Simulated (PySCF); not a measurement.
Compound: ZnS (singlet state).
Geometry (PBE0-D3(BJ)/def2-SVP, Å), atoms numbered from 1 in this order:
```
atom  x, y, z in Å
S1     1.030   -0.007   -0.004
Zn2   -1.025    0.010   -0.024
```

All values: PBE0/pcSseg-1 and CAM-B3LYP/def2-SVPD (PySCF, non-relativistic), on one gas-phase PBE0-D3(BJ)/def2-SVP geometry that isn't relaxed in the solvent. The solvent is an IEF-PCM continuum (cavity from Bondi-type radii × 1.2). The model holds no explicit solvent molecules, cavitation or dispersion.

Gas phase at PBE0/pcSseg-1: HOMO -6.12 eV, LUMO -3.85 eV, dipole 6.24 D.

What does the continuum do to the energy, the frontier levels and the dipole at PBE0/pcSseg-1 in benzene and chloroform?

```
   solvent      ε  E(solvent) − E(gas) (kJ/mol)  polarisation term (kJ/mol)  distortion of the solute (kJ/mol)  HOMO (eV)  LUMO (eV)  dipole (D)
   benzene  2.271                        -68.24                      -86.93                              18.69      -5.91      -3.03        8.64
chloroform  4.711                       -116.71                     -168.85                              52.14      -5.86      -2.48       10.22
```

The polarisation term is half the interaction of the solute with the surface charges that it induces; the rest is the cost of distorting the solute's density. The sum is the electrostatic part of solvation alone. From benzene to chloroform the lowering changes by a factor 1.71, Onsager's factor (ε − 1)/(2ε + 1) by 1.55 and ε itself by 2.1.

Which radius a makes the point-dipole formula ΔE = −[(ε − 1)/(2ε + 1)]·μ²/a³ give the value in chloroform, with the gas-phase dipole?

μ = 2.457 au and |ΔE| = 0.04445 Eh give a = 1.93 Å; the farthest nucleus lies 1.03 Å from the centroid of the nuclei. The formula assumes a rigid point dipole at the centre of a sphere.

Which Hirshfeld charges (PBE0/pcSseg-1) respond most in benzene (means over atoms taken as equivalent)?

```tsv
atoms	environment	gas (e)	solvent (e)	change
S1	sulfur bonded to Zn	-0.462	-0.612	-0.150
Zn2	zinc bonded to S	+0.462	+0.612	+0.150
```

Gas phase at CAM-B3LYP/def2-SVPD: HOMO -7.75 eV, LUMO -3.34 eV, dipole 5.96 D.

What does the continuum do to the energy, the frontier levels and the dipole at CAM-B3LYP/def2-SVPD in benzene and chloroform?

```json
{"solvent": "benzene", "ε": "2.271", "E(solvent) − E(gas) (kJ/mol)": "-69.53", "polarisation term (kJ/mol)": "-88.93", "distortion of the solute (kJ/mol)": "19.40", "HOMO (eV)": "-7.50", "LUMO (eV)": "-2.43", "dipole (D)": "8.54"}
{"solvent": "chloroform", "ε": "4.711", "E(solvent) − E(gas) (kJ/mol)": "-119.20", "polarisation term (kJ/mol)": "-173.15", "distortion of the solute (kJ/mol)": "53.95", "HOMO (eV)": "-7.43", "LUMO (eV)": "-1.83", "dipole (D)": "10.26"}
```

How does the static polarisability (CAM-B3LYP/def2-SVPD, frozen core, with the continuum's full static response) change?

```json
{"medium": "gas", "isotropic (au)": "58.8", "principal values (au)": "47.9, 47.9, 80.5", "⟨r²⟩ of the electrons (bohr²)": "218.6"}
{"medium": "benzene", "isotropic (au)": "69.1", "principal values (au)": "55.6, 55.6, 96.0", "⟨r²⟩ of the electrons (bohr²)": "219.7"}
{"medium": "chloroform", "isotropic (au)": "75.6", "principal values (au)": "62.3, 62.3, 102.3", "⟨r²⟩ of the electrons (bohr²)": "220.9"}
```

The isotropic value in chloroform is 1.29 times the gas-phase one; no cavity-field correction is applied. ⟨r²⟩ is taken about the centre of nuclear charge.

Wall-clock times with 2 atoms in the input: TDDFT CAM-B3LYP/def2-SVPD (3 runs), 2.7 to 4.6 s each; PBE0/pcSseg-1 NMR shielding (3 runs), 2.2 to 4.4 s each. They ran on one thread (processor not recorded). The times give a sense of scale, and aren't a controlled comparison.
